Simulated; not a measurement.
# Pd: stress in a strained cell

Pd is deformed so: z strained by +1 % at fixed volume. What stress and forces result, by LAPW, PAW and all-electron datasets made for the crystal?

Method: DFT PBE, scalar-relativistic.

1 further run of the same task is left out (set aside as unsound or not needed).

### 1 The system as given

The structure is cubic, space group Fm-3m (No. 225). Conventional cell: a = 3.945 Å, b = 3.945 Å, c = 3.945 Å, α = 90.00°, β = 90.00°, γ = 90.00°. Around Pd (site symmetry m-3m) lie 12 Pd at 2.79 Å.

As a file:

```xyz
1
Lattice="0.0000 1.9726 1.9726 1.9726 0.0000 1.9726 1.9726 1.9726 0.0000" Properties=species:S:1:pos:R:3 pbc="T T T"
Pd    0.0000    0.0000    0.0000
```

### 2 After the deformation

Space group Fm-3m before, I4/mmm after.

### 3 LAPW, all electrons

File input.yaml:

```yaml
crystal:
  lattice:
    - [0.0, 1.9628550129, 1.992371323]
    - [1.9628550129, 0.0, 1.992371323]
    - [1.9628550129, 1.9628550129, 0.0]
  atoms:
    - { symbol: Pd, position: [0.0, 0.0, 0.0] }
kpoints:
  mp_grid: { grid: [19, 19, 19] }
scf:
  occupations: { method: fermi_dirac, width: 0.08 }
hamiltonian:
  xc: pbe
  pseudopotentials: { kind: all_electron, lapw: { basis_error: 0.0005 } }
output:
  forces: true
  stress: true
  eigenvalues: true
```

The log of the run, shortened:

```text
LAPW: plane waves up to 8.583 Å⁻¹, error target 5.0e-4 eV per atom; small_component_spin mean_spin; Pd in spheres of 1.388 Å, 28 of its electrons in bands, Dirac shells []
[...]
Pseudopotentials: kind: all_electron
Pseudopotential: Pd, LAPW, valence charge 28, Koelling and Harmon's equation, gaussian nucleus
Functional definition: PBE
[...]
Crystal: 1 atoms, lattice volume = 15.352 Å³
Basis set: ecut = 280.6410188448015 eV, 169 PW (Γ), exchange–correlation at level 2
Bands: 18, of which v1, the nominal top of the filled ones, is band 14 counted from 1 (13 counted from 0)
Symmetry: 16 space group operations
Space group: I4/mmm (ITA 139), of the structure as read, at distance tolerance 2.5e-5 Å
k-points: 550 of 6859
[...]
SCF iter   1: F=—  HF=-137307.633223 eV  |F-HF|=—  |Δ(HF+E_count)|=         —  Δρ=4.96e-2  dr2=2.19e-1  ethr=7.81e-4  ⟨swp⟩=2.7  Hψ=63200  notcnv=0
[...]
the basis was enlarged: its passes take 324.1 KiB over the memory plan, 1 of 1 planned eigensolver slots
[...]
SCF iter   7: F=-137306.701537 eV  HF=-137306.701537 eV  |F-HF|=4.07e-9  |Δ(HF+E_count)|=   2.97e-8  Δρ=3.11e-6  dr2=9.21e-10  ethr=7.86e-11  ⟨swp⟩=3.0  Hψ=29046  notcnv=0
[...]
SCF converged after 7 iterations
Free energy (F): -137306.701537 eV
[...]
E sigma→0 (E₀):  -137306.678552 eV
Entropy (-TS):   -0.045969 eV (-45.969 meV/atom)
Fermi energy:    20.417136 eV
[...]
--- Forces (eV/Å), atoms counted from 1 ---
  atom   1  Pd     0.00000000    -0.00000000     0.00000000
[...]
--- Stress (GPa, compression-positive) ---
        0.154237       0.000000       0.000000
        0.000000       0.154237      -0.000000
        0.000000      -0.000000      -0.610492
  P = ⅓ Tr σ = -0.1007 GPa (-1.007 kbar)
--- Band table (eV; the first three rows and the last of 550) ---
  k-point 0: bands = ["-303.8352", "-303.8294", "-303.8294", "-303.8138", "-303.8111", "-63.6077", "-29.1393", "-29.1393", "-29.1346", "13.5393", "17.6403", "17.7741", "17.7741", "19.1677", "19.3051", "37.3863", "41.6615", "41.9883"]
[...]
```

It took 35 s on 1 thread, shared host.

Result: pressure -0.10 GPa; no gap.

### 4 PAW on the default files

input.yaml: that of step 3 with these lines changed.

```diff
@@ -13,3 +13,3 @@
   xc: pbe
-  pseudopotentials: { kind: all_electron, lapw: { basis_error: 0.0005 } }
+  pseudopotentials: { kind: paw }
 output:
@@ -18 +18,2 @@
   eigenvalues: true
+  efg: { contact_densities: true }
```

The log of the run, shortened:

```text
Pd: output.efg is read without spin–orbit coupling, which moves field gradients at and beside such atoms by some per cent and up to a factor of two; PAW files take it under magnetization.noncollinear and magnetization.spin_orbit
[...]
Pseudopotentials: kind: paw
Pseudopotential: Pd, paw, valence charge 18, recommended cutoff 420 eV (normal)
[... 1 set-up line as earlier in the session ...]
[...]
Crystal: 1 atoms, lattice volume = 15.352 Å³
Basis set: ecut = 420 eV, 315 PW (Γ), exchange–correlation on 40×40×40 points (8 copies of the dense FFT grid, shifted against one another)
Bands: 13, of which v1, the nominal top of the filled ones, is band 9 counted from 1 (8 counted from 0)
[... 2 set-up lines as earlier in the session ...]
k-points: 550 of 6859
[...]
SCF converged after 6 iterations
Free energy (F): -6972.871770 eV
[...]
E sigma→0 (E₀):  -6972.848803 eV
Entropy (-TS):   -0.045934 eV (-45.934 meV/atom)
Fermi energy:    18.800675 eV
[...]
--- Forces (eV/Å), atoms counted from 1 ---
  atom   1  Pd     0.00000000     0.00000000     0.00000000
[...]
--- Stress (GPa, compression-positive) ---
        0.256784       0.000000       0.000000
        0.000000       0.256784       0.000000
        0.000000       0.000000      -0.506873
  P = ⅓ Tr σ = 0.0022 GPa (0.022 kbar)
--- PAW observables at the nuclei: V_zz in 10²¹ V/m², potentials from the cell's mean, atoms counted from 1 ---
  atom   1  Pd V_zz =    -0.324791   η = 0.0000   by run symmetry: allowed
            electrostatic potential = -7254.752269 V   contact ρ = 865650.882480 e/Å³
--- Band table (eV; the first three rows and the last of 550) ---
  k-point 0: bands = ["-65.2258", "-30.7572", "-30.7572", "-30.7522", "11.9224", "16.0237", "16.1576", "16.1576", "17.5507", "17.6880", "35.7750", "40.0465", "40.3740"]
[...]
```

Wall time 4.2 s (1 thread, shared host).

Result: pressure 0.00 GPa; no gap; Vzz Pd -0.32 (η = 0.00) (10²¹ V/m²).

### 5 Datasets made for this crystal

input.yaml: that of step 4 with these lines changed.

```diff
@@ -13,3 +13,3 @@
   xc: pbe
-  pseudopotentials: { kind: paw }
+  pseudopotentials: { kind: all_electron, datasets: crystal }
 output:
```

The log of the run, shortened:

```text
[...]
Pd: output.efg is read without spin–orbit coupling, which moves field gradients at and beside such atoms by some per cent and up to a factor of two; PAW files take it under magnetization.noncollinear and magnetization.spin_orbit
[...]
[... 1 set-up line as earlier in the session ...]
Pseudopotential: Pd, paw, valence charge 18, recommended cutoff 260 eV (normal), Koelling and Harmon's equation, gaussian nucleus
[... 1 set-up line as earlier in the session ...]
[...]
Crystal: 1 atoms, lattice volume = 15.352 Å³
Basis set: ecut = 260 eV, 145 PW (Γ), exchange–correlation on 30×30×30 points (8 copies of the dense FFT grid, shifted against one another)
Bands: 9, of which v1, the nominal top of the filled ones, is band 5 counted from 1 (4 counted from 0)
[... 2 set-up lines as earlier in the session ...]
k-points: 550 of 6859
[...]
Fermi energy:    20.417001 eV
[...]
  The terms above E_closure are by the made datasets' own strengths, without shells solved beside the bands.
--- Forces (eV/Å), atoms counted from 1 ---
  atom   1  Pd     0.00000000    -0.00000000    -0.00000000
[...]
--- Stress (GPa, compression-positive) ---
        0.158195       0.000000       0.000000
        0.000000       0.158195       0.000000
        0.000000       0.000000      -0.607550
  P = ⅓ Tr σ = -0.0971 GPa (-0.971 kbar)
  It holds what live shells' own plane waves past their cutoff add
--- PAW observables at the nuclei: V_zz in 10²¹ V/m², potentials from the cell's mean, atoms counted from 1 ---
  atom   1  Pd V_zz =    -0.327925   η = 0.0000   by run symmetry: allowed
            electrostatic potential = -7254.809916 V   contact ρ = 865660.945995 e/Å³
--- Band table (eV; the first three rows and the last of 550) ---
  k-point 0: bands = ["13.5393", "17.6403", "17.7741", "17.7741", "19.1675", "19.3049", "37.3861"]
[...]
```

Run time: 15 s. Hardware: 1 thread, shared host.

This run gives: pressure -0.10 GPa; no gap; Vzz Pd -0.33 (η = 0.00) (10²¹ V/m²).

### 6 Stress and forces compared

Stress (GPa, compression positive):

| method | xx | yy | zz | yz | xz | xy |
| --- | --- | --- | --- | --- | --- | --- |
| LAPW | 0.15 | 0.15 | -0.61 | 0.00 | 0.00 | 0.00 |
| PAW | 0.26 | 0.26 | -0.51 | 0.00 | 0.00 | 0.00 |
| crystal datasets | 0.16 | 0.16 | -0.61 | 0.00 | 0.00 | 0.00 |

| method | pressure (GPa) | Vzz Pd (10²¹ V/m²) | SCF cycles, all passes | time |
| --- | --- | --- | --- | --- |
| LAPW | -0.10 | – | 7 | 35 s |
| PAW | 0.00 | -0.32 | 6 | 4.2 s |
| crystal datasets | -0.10 | -0.33 | 7 | 15 s |

### 7 What came out

| quantity | value |
| --- | --- |
| pressure | LAPW -0.10, PAW 0.00, crystal datasets -0.10 GPa |
| largest shear or deviatoric stress (LAPW) | 0.51 GPa |

In words: The largest part of the stress beyond the pressure is 0.51 GPa in size, in the zz component. No run of the undeformed cell stands beside it, so the pressure holds what the given cell had before the change. PAW: stress within 0.10 GPa of LAPW. Crystal datasets: stress within 0.01 GPa of LAPW.
